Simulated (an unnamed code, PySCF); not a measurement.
Molecule: CHO (charge 0, doublet). It need not be the lowest isomer of its formula. 
Coordinates optimised at B3LYP-D3(BJ)/def2-TZVP (unnamed code):
SMILES: [CH-]=[O+]
```xyz
3

C     -0.0184    -0.0146    -0.5854
O      0.1390     0.0411     0.5745
H     -1.0012    -0.2411    -1.0837
```
Charge 0, spin multiplicity 2.

Dipole moments at this geometry, in debye (magnitudes).

```tsv
level	program	dipole (D)
BLYP/def2-TZVPD	PySCF	1.49
TPSSh/def2-TZVPD	PySCF	1.59
r2SCAN0/def2-TZVPD	unnamed code	1.72
PW6B95/def2-TZVPD	PySCF	1.65
M06-2X/def2-TZVPD	PySCF	1.73
CCSD(T)/aug-cc-pVDZ	unnamed code	1.57
```
